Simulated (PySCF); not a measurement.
# AlH2ClO (SMILES [OH][AlH][Cl]) at 6 levels

Wanted: a comparison of 6 runs (HF/STO-3G, HF/3-21G, HF/6-31G, HF/6-31G*, HF/6-31G**, HF/6-311G**) of AlH2ClO. Input form: a Python script.

Program for the calculation: PySCF 2.14.0.

## (1) The structure to begin with

The species is AlH2ClO (5 atoms), meant as a singlet with charge 0. As SMILES, `[OH][AlH][Cl]`. The coordinates come from a PBE0-D4/def2-TZVP relaxation. This is one conformer, not always the lowest.

Bond lengths: O1–Al2 1.684 Å, Al2–Cl3 2.096 Å, O1–H4 0.956 Å, Al2–H5 1.563 Å. Angles: O1–Al2–Cl3 119.8°, O1–Al2–H5 119.3°, Cl3–Al2–H5 120.9°, Al2–O1–H4 124.3°.

## (2) The energy at HF/STO-3G (run 1)

The input, job.py:

```python
# [OH][AlH][Cl]
from pyscf import gto, scf

mol = gto.M(
    atom='''
O   -1.110100   0.370900  -0.514400
Al   0.431000   0.184900   0.137500
Cl   1.114900  -1.725400   0.662800
H   -1.719500  -0.349100  -0.669500
H    1.333500   1.445000   0.342200
''',
    verbose=3,
    basis='sto-3g',
    max_memory=1860,
    charge=0,
)

hf = scf.RHF(mol)
hf.conv_tol = 1e-10
hf.kernel()
if not hf.converged:
    hf = hf.newton().run(hf.mo_coeff, hf.mo_occ)

etot = hf.e_tot
print('E = %.10f Eh' % etot)
```

Run with:

```
$ OMP_NUM_THREADS=1 python job.py
```

Output:

```text
converged SCF energy = -768.717894994947
E = -768.7178949949 Eh
```

Wall time 0.7 s (1 thread of Arm Neoverse V1, shared host); peak memory 0.099 GiB.

## (3) A single-point energy at HF/3-21G (run 2)

The input, geometry.xyz:

```xyz
5

O     -1.110100     0.370900    -0.514400
Al     0.431000     0.184900     0.137500
Cl     1.114900    -1.725400     0.662800
H     -1.719500    -0.349100    -0.669500
H      1.333500     1.445000     0.342200
```

The input, input.py:

```python
from pyscf import gto

mol = gto.Mole()
mol.atom = 'geometry.xyz'
mol.max_memory = 1860
mol.charge = 0
mol.basis = '3-21g'
mol.verbose = 4
mol.build()

mf = mol.RHF()
mf.conv_tol = 1e-10
mf.kernel()
if not mf.converged:
    mf = mf.newton().run(mf.mo_coeff, mf.mo_occ)

e_tot = mf.e_tot
print(f'total energy: {e_tot:.8f} hartree')
```

Run with:

```
$ OMP_NUM_THREADS=1 python input.py
```

Output:

```text
PySCF version 2.14.0

[... 57 lines left out ...]
converged SCF energy = -773.615153008101
total energy: -773.61515301 hartree
```

Run time: 0.85 s. Hardware: 1 thread of Arm Neoverse V1, shared host; peak memory 0.12 GiB.

## (4) The energy at HF/6-31G (run 3)

The input, calc.py:

```python
from pyscf import gto, scf

mol = gto.M(
    atom=[
    ('O', (-1.110100, 0.370900, -0.514400)),
    ('Al', (0.431000, 0.184900, 0.137500)),
    ('Cl', (1.114900, -1.725400, 0.662800)),
    ('H', (-1.719500, -0.349100, -0.669500)),
    ('H', (1.333500, 1.445000, 0.342200)),
],
    basis='6-31g',
    spin=0,
    max_memory=1860,
    verbose=4,
)

hf = scf.RHF(mol)
hf.conv_tol = 1e-10
hf.kernel()
if not hf.converged:
    hf = hf.newton().run(hf.mo_coeff, hf.mo_occ)

e_final = hf.e_tot
print(f'total energy: {e_final:.8f} hartree')
```

Run with:

```
$ OMP_NUM_THREADS=1 python calc.py
```

Output:

```text
PySCF version 2.14.0

[... 57 lines left out ...]
converged SCF energy = -777.45584072324
total energy: -777.45584072 hartree
```

Wall time 0.87 s (1 thread of Arm Neoverse V1, shared host); peak memory 0.1 GiB.

Runs 4 to 5 aren't shown in full; the table further down has their settings and results.

## (5) The energy at HF/6-311G(d,p) (run 6)

The input, calc.py:

```python
# [OH][AlH][Cl]
from pyscf import gto, scf

mol = gto.Mole()
mol.atom = '''
O     -2.097785     0.700899    -0.972075
Al     0.814472     0.349410     0.259837
Cl     2.106856    -3.260533     1.252510
H     -3.249384    -0.659703    -1.265172
H      2.519950     2.730654     0.646664
'''
mol.charge = 0
mol.max_memory = 1860
mol.basis = '6-311g**'
mol.unit = 'bohr'
mol.verbose = 3
mol.build()

mf = scf.RHF(mol)
mf.conv_tol = 1e-10
mf.kernel()
if not mf.converged:
    mf = mf.newton().run(mf.mo_coeff, mf.mo_occ)

etot = mf.e_tot
print('Final energy', etot)
```

Run with:

```
$ OMP_NUM_THREADS=1 python calc.py
```

Output:

```text
converged SCF energy = -777.605129165807
Final energy -777.605129165807
```

It took 1.3 s on 1 thread of Arm Neoverse V1, shared host; peak memory 0.14 GiB.

## (6) The series

```
run                             level  energy (Eh)  dipole moment (D)  HOMO energy (eV)  LUMO energy (eV)  wall time
  1                         HF/STO-3G  -768.717895               1.98             -9.56              8.56      0.7 s
  2                          HF/3-21G  -773.615153               1.41            -12.43              1.88     0.85 s
  3                          HF/6-31G  -777.455841               0.84            -12.55              1.58     0.87 s
  4   HF/6-31G* (spherical functions)  -777.530322               0.90            -12.42              1.97     0.99 s
  5  HF/6-31G** (spherical functions)  -777.538801               0.91            -12.41              1.97      1.2 s
  6                       HF/6-311G**  -777.605129               0.89            -12.49              1.61      1.3 s
```

## (7) Summary of results

| quantity | value |
| --- | --- |
| run 6: total energy | -777.60513 Eh |
| run 6: dipole moment | 0.89 D |
| run 6: HOMO energy | -12.49 eV |
| run 6: LUMO energy | 1.61 eV |
| run 6: HOMO–LUMO gap | 14.10 eV |

What this shows: The dipole moment (its size) runs from 0.84 D (HF/6-31G) to 1.98 D (HF/STO-3G). The HOMO–LUMO gap runs from 14.10 eV (HF/6-311G**) to 18.12 eV (HF/STO-3G). In run 1 the basis is minimal, so the values are rough. All runs together took 5.9 s, the longest 1.3 s.
